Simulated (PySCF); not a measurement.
Isomers of C8H8O.

All values: PBE0/pcSseg-1 (PySCF) at PBE0-D3(BJ)/def2-SVP geometries, gas phase, one conformer each.

(1) Rank by the lowest Hirshfeld charge on any atom, lowest value first.
A. `[cH:1]1[cH:2][cH:3][c:4]2[c:5]([cH:6]1)[CH2:7][O:8][CH2:9]2` with C4–C5–C7–O8 8°, C5–C7–O8–C9 -14°, C7–O8–C9–C4 14°, C3–C4–C9–O8 173° (phthalan)
B. `C1=CC=C2OCCC2=C1` (2,3-dihydrobenzofuran)
C. `[CH:1]#[C:2][C:3]#[C:4][C@H:5]([CH3:6])[C:7]([CH3:8])=[O:9]` with C4–C5–C7–C8 -40°
D. `[O:1]=[CH:2][CH2:3][c:4]1[cH:5][cH:6][cH:7][cH:8][cH:9]1` with O1–C2–C3–C4 -125°, C2–C3–C4–C5 -99°
E. `Cc1cccccc1=O`

(2) Rank by the lowest IAO charge on any atom, lowest value first.
A. `[cH:1]1[cH:2][cH:3][c:4]2[c:5]([cH:6]1)[CH2:7][O:8][CH2:9]2` with C4–C5–C7–O8 8°, C5–C7–O8–C9 -14°, C7–O8–C9–C4 14°, C3–C4–C9–O8 173°
B. `CC1=CC=CC=CC1=O`
C. `c1ccc2c(c1)CCO2` (2,3-dihydrobenzofuran)
D. `[O:1]=[CH:2][CH2:3][c:4]1[cH:5][cH:6][cH:7][cH:8][cH:9]1` with O1–C2–C3–C4 -125°, C2–C3–C4–C5 -99°

(3) Rank by the highest Hirshfeld charge on any atom, highest value first.
A. `[O:1]=[CH:2][CH2:3][c:4]1[cH:5][cH:6][cH:7][cH:8][cH:9]1` with O1–C2–C3–C4 -125°, C2–C3–C4–C5 -99°
B. `CC1=CC=CC=CC1=O`
C. `[CH:1]#[C:2][C:3]#[C:4][C@H:5]([CH3:6])[C:7]([CH3:8])=[O:9]` with C4–C5–C7–C8 -40°
D. `c1ccc2c(c1)CCO2` (2,3-dihydrobenzofuran)
E. `[cH:1]1[cH:2][cH:3][c:4]2[c:5]([cH:6]1)[CH2:7][O:8][CH2:9]2` with C4–C5–C7–O8 8°, C5–C7–O8–C9 -14°, C7–O8–C9–C4 14°, C3–C4–C9–O8 173°
F. `[CH2:1]=[C:2]1[CH:3]=[CH:4][CH:5]=[C:6]1[C:7]([CH3:8])=[O:9]` with C5–C6–C7–C8 -1°

Answers

(1) E (-0.260 e), D (-0.225 e), C (-0.214 e), A (-0.156 e), B (-0.123 e).

(2) B (-0.475 e), A (-0.400 e), D (-0.381 e), C (-0.338 e).

(3) C (+0.182 e), F (+0.152 e), A (+0.136 e), B (+0.119 e), D (+0.066 e), E (+0.052 e).

All values together:

```
              SMILES  μ (D)  HOMO (eV)  LUMO (eV)  lowest IAO charge (e)  highest IAO charge (e)  lowest Hirshfeld charge (e)  highest Hirshfeld charge (e)
     c1ccc2c(c1)COC2   1.47      -6.79      -0.47             -0.400 (O)              +0.152 (H)                   -0.156 (O)                    +0.052 (H)
   C=C1C=CC=C1C(C)=O   2.60      -6.81      -2.56             -0.468 (C)              +0.372 (C)                   -0.235 (O)                    +0.152 (C)
     c1ccc2c(c1)CCO2   1.74      -6.15      -0.25             -0.338 (O)              +0.202 (C)                   -0.123 (O)                    +0.066 (C)
      CC(=O)c1ccccc1   3.09      -7.39      -1.66             -0.470 (C)              +0.380 (C)                   -0.230 (O)                    +0.161 (C)
        Cc1cccccc1=O   3.89      -6.78      -2.24             -0.475 (O)              +0.318 (C)                   -0.260 (O)                    +0.119 (C)
C#CC#C[C@H](C)C(C)=O   1.96      -7.13      -1.00             -0.471 (C)              +0.401 (C)                   -0.214 (O)                    +0.182 (C)
        O=CCc1ccccc1   2.77      -7.16      -0.97             -0.381 (O)              +0.276 (C)                   -0.225 (O)                    +0.136 (C)
```

Conformers: `[cH:1]1[cH:2][cH:3][c:4]2[c:5]([cH:6]1)[CH2:7][O:8][CH2:9]2` with C4–C5–C7–O8 8°, C5–C7–O8–C9 -14°, C7–O8–C9–C4 14°, C3–C4–C9–O8 173°; `[CH2:1]=[C:2]1[CH:3]=[CH:4][CH:5]=[C:6]1[C:7]([CH3:8])=[O:9]` with C5–C6–C7–C8 -1°; `[CH3:1][C:2](=[O:3])[c:4]1[cH:5][cH:6][cH:7][cH:8][cH:9]1` with C1–C2–C4–C5 1°; `[CH:1]#[C:2][C:3]#[C:4][C@H:5]([CH3:6])[C:7]([CH3:8])=[O:9]` with C4–C5–C7–C8 -40°; `[O:1]=[CH:2][CH2:3][c:4]1[cH:5][cH:6][cH:7][cH:8][cH:9]1` with O1–C2–C3–C4 -125°, C2–C3–C4–C5 -99°.

Timing: 7 timed runs behind this (PBE0/pcSseg-1 NMR shielding; inputs of 17 atoms) took 22 to 33 s of wall time each (median 26 s), on one thread (processor not recorded).
